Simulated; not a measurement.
Pulling on the S1–H2 bond in H2S (SMILES S) (multiplicity 1 held, fragments rigid). Energies count from the point at 1.343 Å.
Geometry at that point (charge 0, multiplicity 1):
```xyz
3

S     -0.0004     0.1031     0.0000
H     -0.9673    -0.8283     0.0000
H      0.9732    -0.8214     0.0000
```

Restricted levels (R-, RO-) in cc, def2 and unpolarised 6-31G sets keep to the state of the molecule at rest. U- levels take the lowest unrestricted solution at each point, which mixes spins at long bonds. Active spaces are followed from a long bond inwards. Levels need not reach the same state.

Cores are frozen in the correlated methods.

Codes used: unnamed code (Gaussian basis) for Hartree–Fock, density functionals and correlated methods. Each number belongs to the level named beside it.

Energies in kcal/mol.

```csv
R (Å),R-B3LYP/cc-pV(T+d)Z,U-B3LYP/cc-pV(T+d)Z,"FIC-MRCISD on CASSCF(4,3)/cc-pV(T+d)Z","FIC-MRCISD+Q on CASSCF(4,3)/cc-pV(T+d)Z"
1.074,35.6,35.6,34.7,35.3
1.208,6.8,6.8,6.5,6.5
1.343,0.0,0.0,0.0,0.0
1.477,4.4,4.4,4.7,4.7
1.611,14.2,14.2,14.6,14.6
1.813,32.4,32.4,32.5,32.7
2.014,51.0,51.0,49.7,50.0
2.350,77.8,75.4,71.1,71.7
2.685,98.1,86.4,83.1,83.9
3.088,115.2,91.3,89.3,90.2
3.625,129.0,93.2,91.6,92.6
4.296,137.9,93.8,92.2,93.2
```

Doubts at one or more of the structures used: a restricted determinant that unrestricted orbitals would lower (R-B3LYP/cc-pV(T+d)Z); a spin-contaminated determinant (U-B3LYP/cc-pV(T+d)Z); active orbitals that take no part (FIC-MRCISD on CASSCF(4,3)/cc-pV(T+d)Z, FIC-MRCISD+Q on CASSCF(4,3)/cc-pV(T+d)Z).

The program is an electronic-structure code.
